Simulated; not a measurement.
# CH4BN, SMILES B1CN1: an active-space calculation

Program: the program's Python interface.

`ch4bn.xyz`
```text
7

B    -0.71930   -0.47620   -0.41130
C     0.18080    0.62280    0.21420
N     0.44950   -0.73970    0.46460
H    -1.79650   -0.69240   -0.75000
H     0.90220    1.10720   -0.49970
H    -0.22020    1.16220    1.10580
H     1.26480   -1.05190   -0.16920
```

`cas_ch4bn.py`
```python
"""Active-space calculation on CH4BN."""

import dft as az


def main() -> None:
    molecule = az.Crystal.molecule_from_extxyz("ch4bn.xyz")

    job = (
        molecule.calculation()
        .basis(gaussian="def2-SVP")
        .scf(lower_state_search="light")
        .correlation(active_electrons=6, active_orbitals=6)
    )
    for method in ["sc_nevpt2"]:
        r = (job if method is None else job.correlation(method)).run(threads=1, pin="off").report
        space = r["configurations"]
        state = space["states"][0]
        print(method or "casscf", f"total {r['free_energy_ev'] / 27.211386246:.6f} Ha, active-space state {state['energy']['hartree']:.6f} Ha, mean field {r['reference_energy_ev'] / 27.211386246:.6f} Ha")
        print("  determinants", state["n_determinants"], " natural occupations", [round(n, 3) for n in space["natural_occupations"]])
    print("effectively unpaired electrons, sum of min(n, 2 - n):", round(sum(min(n, 2 - n) for n in space["natural_occupations"]), 3))


if __name__ == "__main__":
    main()
```

`python cas_ch4bn.py` gives:
```text
sc_nevpt2 total -119.537773 Ha, active-space state -119.239273 Ha, mean field -119.161634 Ha
  determinants 400  natural occupations [1.979, 1.975, 1.971, 0.029, 0.025, 0.022]
effectively unpaired electrons, sum of min(n, 2 - n): 0.151
```

Reading the output:
- These settings explore the input space; basis and method may be short of convergence.
- The geometry is a force-field or estimated start, not a minimum of this method, and the basis set is short of its limit. The active space starts as a window about the frontier orbitals and is then optimised, not chosen by chemistry.
- Timing: 4 s on 1 thread of Arm Neoverse V1, on a shared host, peak memory 0.16 GiB.
